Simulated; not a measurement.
Born–Oppenheimer molecular dynamics of BH7NP (10 atoms, charge 0, multiplicity 1). It starts at the highest image of a converged band. Of that band: Neighbouring images differ by up to 1.4 eV, so the band resolves the path poorly. A vibrational analysis at the climbing image gives one clearly imaginary mode, 1244i cm⁻¹: a first-order saddle point.

These are results of RKS PBE/def2-SVP, not measurements.

```json
{
 "ensemble": "NVE (velocity Verlet)",
 "time step": "0.5 fs",
 "steps asked": "200",
 "starting velocities drawn for": "100 K",
 "seed": "4738"
}
```

Frames 0.5 fs apart, positions in Å, forces in eV/Å.

Velocities at 0 fs (Å/ps):

```
B -2.55 0.00 0.94
N -1.58 0.78 -4.31
H 2.52 0.24 8.28
H 7.46 -1.28 9.84
H -3.46 -7.31 7.95
P 1.06 0.27 0.72
H -5.15 -5.87 -6.12
H -13.19 -4.98 -0.69
H 9.66 14.09 6.60
H 19.00 -13.84 1.82
```

```xyz
10
Properties=species:S:1:pos:R:3:forces:R:3 time_fs=0 energy_less_start_eV=0.000 T=100
B 0.047 -0.612 0.412 0.00 0.01 0.00
N 1.134 0.428 0.758 0.00 0.02 0.01
H 0.418 -1.576 -0.226 0.01 0.00 0.00
H -0.837 -0.719 1.239 0.00 0.00 0.00
H 0.234 0.823 -0.209 0.02 -0.02 0.01
P -1.079 0.699 -1.302 0.01 0.02 -0.01
H 2.095 0.274 0.444 -0.01 -0.01 -0.01
H 1.090 0.914 1.657 -0.01 0.00 -0.01
H -0.860 -0.440 -2.138 0.00 -0.01 -0.01
H -2.244 0.208 -0.635 -0.02 -0.01 0.01
10
Properties=species:S:1:pos:R:3:forces:R:3 time_fs=0.5 energy_less_start_eV=0.001 T=99
B 0.046 -0.612 0.413 0.01 0.00 0.01
N 1.133 0.428 0.756 -0.06 0.02 0.06
H 0.419 -1.576 -0.222 0.00 -0.02 -0.03
H -0.833 -0.719 1.244 -0.02 0.00 0.00
H 0.232 0.820 -0.205 0.04 0.02 -0.01
P -1.078 0.699 -1.301 0.05 0.14 0.05
H 2.093 0.272 0.441 0.03 0.00 0.00
H 1.083 0.912 1.656 0.03 -0.01 -0.03
H -0.855 -0.433 -2.135 0.02 -0.12 -0.09
H -2.235 0.202 -0.634 -0.11 -0.04 0.04
10
Properties=species:S:1:pos:R:3:forces:R:3 time_fs=1 energy_less_start_eV=0.005 T=96
B 0.045 -0.612 0.413 0.02 -0.01 0.01
N 1.133 0.429 0.754 -0.11 0.03 0.11
H 0.421 -1.576 -0.218 0.00 -0.04 -0.05
H -0.830 -0.720 1.249 -0.04 0.00 -0.01
H 0.231 0.816 -0.201 0.06 0.06 -0.03
P -1.078 0.699 -1.301 0.09 0.25 0.10
H 2.090 0.269 0.438 0.06 0.01 0.01
H 1.077 0.909 1.656 0.07 -0.01 -0.05
H -0.850 -0.426 -2.132 0.04 -0.23 -0.17
H -2.225 0.195 -0.633 -0.19 -0.07 0.08
10
Properties=species:S:1:pos:R:3:forces:R:3 time_fs=1.5 energy_less_start_eV=0.010 T=91
B 0.043 -0.612 0.414 0.02 -0.02 0.02
N 1.132 0.429 0.751 -0.16 0.03 0.16
H 0.422 -1.576 -0.214 -0.01 -0.06 -0.07
H -0.826 -0.721 1.254 -0.05 0.00 -0.01
H 0.229 0.812 -0.197 0.08 0.09 -0.05
P -1.077 0.699 -1.300 0.12 0.35 0.15
H 2.088 0.266 0.435 0.09 0.03 0.02
H 1.071 0.907 1.655 0.11 -0.01 -0.07
H -0.845 -0.420 -2.129 0.06 -0.32 -0.25
H -2.217 0.187 -0.632 -0.27 -0.09 0.10
10
Properties=species:S:1:pos:R:3:forces:R:3 time_fs=2 energy_less_start_eV=0.016 T=85
B 0.042 -0.612 0.414 0.03 -0.03 0.02
N 1.131 0.429 0.749 -0.19 0.03 0.19
H 0.423 -1.576 -0.210 -0.02 -0.08 -0.08
H -0.822 -0.721 1.259 -0.07 0.00 -0.01
H 0.228 0.809 -0.193 0.10 0.13 -0.07
P -1.077 0.700 -1.300 0.13 0.43 0.20
H 2.086 0.263 0.431 0.11 0.04 0.03
H 1.065 0.904 1.654 0.15 0.00 -0.08
H -0.840 -0.415 -2.127 0.08 -0.40 -0.31
H -2.208 0.180 -0.630 -0.33 -0.11 0.12
10
Properties=species:S:1:pos:R:3:forces:R:3 time_fs=2.5 energy_less_start_eV=0.022 T=79
B 0.041 -0.612 0.415 0.03 -0.05 0.02
N 1.130 0.430 0.747 -0.21 0.02 0.21
H 0.424 -1.577 -0.206 -0.02 -0.09 -0.10
H -0.819 -0.722 1.263 -0.08 0.01 -0.02
H 0.227 0.806 -0.190 0.13 0.16 -0.08
P -1.076 0.700 -1.300 0.14 0.48 0.24
H 2.084 0.260 0.429 0.12 0.05 0.05
H 1.059 0.902 1.653 0.18 0.00 -0.09
H -0.835 -0.410 -2.126 0.09 -0.46 -0.36
H -2.201 0.172 -0.629 -0.37 -0.13 0.13
10
Properties=species:S:1:pos:R:3:forces:R:3 time_fs=3 energy_less_start_eV=0.027 T=74
B 0.040 -0.612 0.415 0.03 -0.08 0.02
N 1.129 0.430 0.745 -0.22 0.01 0.22
H 0.425 -1.577 -0.203 -0.03 -0.10 -0.11
H -0.816 -0.723 1.268 -0.09 0.01 -0.03
H 0.226 0.804 -0.186 0.15 0.19 -0.10
P -1.076 0.700 -1.299 0.13 0.50 0.26
H 2.083 0.257 0.426 0.12 0.07 0.06
H 1.053 0.899 1.652 0.21 0.02 -0.08
H -0.829 -0.407 -2.125 0.09 -0.49 -0.38
H -2.195 0.164 -0.627 -0.39 -0.14 0.13
10
Properties=species:S:1:pos:R:3:forces:R:3 time_fs=3.5 energy_less_start_eV=0.032 T=70
B 0.038 -0.612 0.416 0.03 -0.10 0.01
N 1.128 0.431 0.743 -0.21 0.00 0.22
H 0.426 -1.578 -0.200 -0.04 -0.10 -0.11
H -0.813 -0.723 1.273 -0.10 0.01 -0.03
H 0.226 0.801 -0.183 0.17 0.22 -0.11
P -1.075 0.700 -1.299 0.11 0.48 0.28
H 2.081 0.255 0.423 0.11 0.08 0.08
H 1.049 0.897 1.651 0.24 0.03 -0.06
H -0.823 -0.405 -2.126 0.09 -0.49 -0.39
H -2.189 0.156 -0.624 -0.40 -0.13 0.12
10
Properties=species:S:1:pos:R:3:forces:R:3 time_fs=4 energy_less_start_eV=0.034 T=67
B 0.037 -0.612 0.416 0.03 -0.13 0.01
N 1.127 0.431 0.741 -0.19 -0.01 0.20
H 0.427 -1.579 -0.197 -0.05 -0.10 -0.11
H -0.810 -0.724 1.278 -0.10 0.01 -0.04
H 0.226 0.800 -0.180 0.19 0.25 -0.12
P -1.074 0.701 -1.298 0.07 0.43 0.29
H 2.080 0.253 0.421 0.09 0.10 0.10
H 1.044 0.894 1.650 0.26 0.05 -0.04
H -0.817 -0.404 -2.127 0.09 -0.46 -0.37
H -2.185 0.147 -0.622 -0.38 -0.12 0.10
10
Properties=species:S:1:pos:R:3:forces:R:3 time_fs=4.5 energy_less_start_eV=0.036 T=66
B 0.036 -0.612 0.417 0.03 -0.17 0.00
N 1.126 0.431 0.739 -0.16 -0.03 0.18
H 0.428 -1.581 -0.194 -0.07 -0.09 -0.11
H -0.808 -0.724 1.282 -0.10 0.01 -0.06
H 0.226 0.799 -0.177 0.21 0.27 -0.12
P -1.074 0.701 -1.298 0.03 0.34 0.28
H 2.079 0.251 0.418 0.06 0.11 0.12
H 1.041 0.892 1.648 0.28 0.07 -0.02
H -0.811 -0.404 -2.129 0.07 -0.41 -0.34
H -2.181 0.139 -0.619 -0.35 -0.10 0.06
10
Properties=species:S:1:pos:R:3:forces:R:3 time_fs=5 energy_less_start_eV=0.036 T=65
B 0.035 -0.612 0.417 0.02 -0.21 -0.01
N 1.125 0.432 0.738 -0.13 -0.04 0.15
H 0.429 -1.582 -0.192 -0.08 -0.08 -0.10
H -0.806 -0.725 1.287 -0.10 0.01 -0.07
H 0.227 0.798 -0.175 0.23 0.28 -0.12
P -1.073 0.701 -1.297 -0.02 0.22 0.27
H 2.079 0.249 0.416 0.03 0.12 0.14
H 1.038 0.890 1.646 0.29 0.09 0.01
H -0.805 -0.405 -2.132 0.06 -0.33 -0.28
H -2.178 0.129 -0.616 -0.30 -0.08 0.02
10
Properties=species:S:1:pos:R:3:forces:R:3 time_fs=5.5 energy_less_start_eV=0.036 T=65
B 0.034 -0.613 0.418 0.01 -0.24 -0.03
N 1.124 0.432 0.736 -0.10 -0.04 0.13
H 0.429 -1.584 -0.190 -0.09 -0.06 -0.09
H -0.804 -0.725 1.291 -0.10 0.02 -0.08
H 0.229 0.799 -0.173 0.26 0.30 -0.11
P -1.073 0.702 -1.297 -0.07 0.08 0.24
H 2.078 0.247 0.415 0.01 0.13 0.15
H 1.036 0.888 1.645 0.30 0.11 0.04
H -0.798 -0.407 -2.136 0.03 -0.24 -0.22
H -2.176 0.120 -0.613 -0.24 -0.04 -0.03
```

Of the whole run (100 fs, mean temperature of the second half 811 K): The conserved energy stayed within 0.27 meV per atom of its start (net change -0.037 meV per atom), so the integration is sound. The kinetic energy rose, since the run started high on the potential surface and went downhill. A run of 0.1 ps of so small a system gives no equilibrium averages. The orbitals stay closed-shell, which can raise the energy where a bond breaks towards radicals; this wasn't checked here.

The run took 2.2 min on 2 threads of AMD EPYC 9R14 (Zen 4) (shared host), peak memory 0.13 GiB.
